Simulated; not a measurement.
**One elementary step**

Start structure (CH4FNO2, closed shell), relaxed at PBE0-D4/def2-TZVP:

```json
{"atom": "H1", "x (Å)": "-0.2235", "y (Å)": "0.1524", "z (Å)": "-1.5658"}
{"atom": "O2", "x (Å)": "-0.2937", "y (Å)": "-0.6060", "z (Å)": "-0.9486"}
{"atom": "C3", "x (Å)": "0.0071", "y (Å)": "-0.1612", "z (Å)": "0.2646"}
{"atom": "N4", "x (Å)": "-0.0553", "y (Å)": "-1.1166", "z (Å)": "1.2004"}
{"atom": "O5", "x (Å)": "0.3119", "y (Å)": "1.0028", "z (Å)": "0.5123"}
{"atom": "H6", "x (Å)": "0.2668", "y (Å)": "1.7625", "z (Å)": "-0.8058"}
{"atom": "F7", "x (Å)": "0.1392", "y (Å)": "1.8959", "z (Å)": "-1.7631"}
{"atom": "H8", "x (Å)": "0.1560", "y (Å)": "-0.8744", "z (Å)": "2.1498"}
{"atom": "H9", "x (Å)": "-0.3085", "y (Å)": "-2.0555", "z (Å)": "0.9559"}
```

The step: CH₃NO₂ ([NH2][C]([O])[OH]) + HF → CH₃NO₂ ([NH2][C]([O])[OH]) + HF; bonds formed: H1–F7, O5–H6; bonds broken: H1–O2, H6–F7. Basis: def2-TZVPP and def2-QZVPP; cores frozen in the correlated methods. Extrapolation: Hartree–Fock as exp(−7.88 √X), correlation as X^−2.97. Energies below are by CCSD(T) at an estimated basis limit (MP2 extrapolated from triple and quadruple zeta, plus CCSD(T) − MP2 in triple zeta).

(1) What are the electronic barrier and the energy of the step, from the start structure to the end structure? (Judge from chemistry; the value comes from the calculation.)

The T1 diagnostic stays at or below 0.015.

Results:

(1) The calculation gives: Barrier 34.5 kJ/mol; step energy 0.0 kJ/mol (both ends alike: a degenerate step); reverse barrier, their difference, 34.5 kJ/mol. Barrier and step energy count from the start structure, the reverse barrier from the end structure.

The saddle point: One imaginary mode of 896i cm⁻¹.
```csv
pair,start (Å),saddle (Å),end (Å)
H1–F7,1.79,1.26,0.97
O5–H6,1.52,1.12,0.98
H1–O2,0.98,1.12,1.52
H6–F7,0.97,1.26,1.79
```

Zero-point energy (harmonic, PBE0-D4): ZPE is 170.5 kJ/mol at the start and 160.7 kJ/mol at the saddle, so the barrier goes from 34.5 to 24.7 kJ/mol.

First-order rate constant out of the start structure at 498 K by transition-state theory, with harmonic vibrational free energies alone and no tunnelling: ΔA‡ = 31.8 kJ/mol, so k = (kB T/h) exp(−ΔA‡/kB T) ≈ 10^10 s⁻¹ (an order of magnitude at best: rotation, the number of equivalent paths and anharmonicity are left out).

Labels in which every atom is bracketed show which atoms are joined, not bond orders.

For scale, one of the runs: CCSD(T)/def2-TZVPP, 211 basis functions, launched by `dft run in.yaml --threads 4 --pin off --events-out ev --progress --plain --max-ram 9574MiB`. Hardware: 4 CPU threads of an Arm Neoverse V1, shared host. Wall time 110 s; peak host memory 3.4 GiB.
